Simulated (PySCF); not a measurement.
Molecule: `C#C[C@H](F)Cl`, C3H2ClF.

Geometry (Å), atoms numbered from 1 in this order:
```xyz
7

C     1.460    0.030    0.981
C     0.480    0.019    0.274
C    -0.676   -0.013   -0.610
F    -0.887    1.191   -1.184
Cl   -2.139   -0.500    0.296
H     2.326    0.042    1.619
H    -0.546   -0.764   -1.404
```

Geometry PBE0-D3(BJ)/def2-SVP throughout; GIAO in PySCF 2.14, gas phase, one conformer, non-relativistic; equivalent atoms averaged; basis pcSseg-2.

(1) How do the absolute shieldings σ depend on the functional? (ppm; last column core-seconds on shared hosts with different chips, so compare them loosely; the GGAs took longer than the global hybrids here, which isn't the general rule, and the cause wasn't traced)

(2) Which nucleus moves most, in ppm?

Results:

(1) 
```
functional                    kind     C1     C3     C2     F4    Cl5     H7     H6  core-s
        HF            Hartree–Fock  101.3  110.1  116.0  357.4  706.0  25.69  28.32     7.8
       LDA                     LDA   88.6   77.3   90.8  299.5  576.1  23.80  28.09      17
       PBE                     GGA   94.7   79.1   95.4  297.1  597.0  24.28  28.49      20
      BLYP                     GGA   93.3   73.9   92.3  293.8  573.1  24.46  28.68      22
      BP86                     GGA   94.9   79.0   95.8  298.3  594.7  24.35  28.52      22
      OPBE                     GGA  101.7   87.2  103.6  305.3  639.0  24.34  28.54      23
       KT2                     GGA  104.1   85.6  104.7  290.8  616.3  24.23  28.23      23
       KT3                     GGA  105.7   85.3  105.8  294.6  624.6  24.45  28.50      23
     B97-D                     GGA   99.1   80.3   99.4  302.0  602.6  24.52  28.68      22
     B3LYP           global hybrid   94.3   82.0   97.0  311.2  604.3  24.75  28.60      13
      PBE0           global hybrid   96.3   88.6  101.2  317.9  634.6  24.68  28.45      13
  mPW1PW91           global hybrid   96.0   87.9  101.0  318.6  632.6  24.74  28.50      13
      WP04           global hybrid   91.4   71.4   96.7  312.1  585.8  25.12  28.93      16
     B97-2           global hybrid   99.0   88.3  103.0  317.6  636.5  24.78  28.58      15
 BHandHLYP           global hybrid   96.4   92.9  103.8  331.1  643.3  25.10  28.47      15
 CAM-B3LYP  range-separated hybrid   94.1   86.8   98.9  321.9  616.3  24.86  28.47      20
   wB97X-D  range-separated hybrid   96.1   89.4  101.5  323.5  633.8  24.95  28.50      20
   LC-wPBE  range-separated hybrid   94.5   93.5  102.5  336.3  650.5  25.05  28.49      24
```

(2) Cl5 (chlorine bonded to C): from 573.1 ppm with BLYP to 706.0 ppm with HF. The smallest spread is 0.84 ppm, at H6. Proton shifts span only some 12 ppm, so a few tenths of a ppm matter as much there as several ppm in carbon.
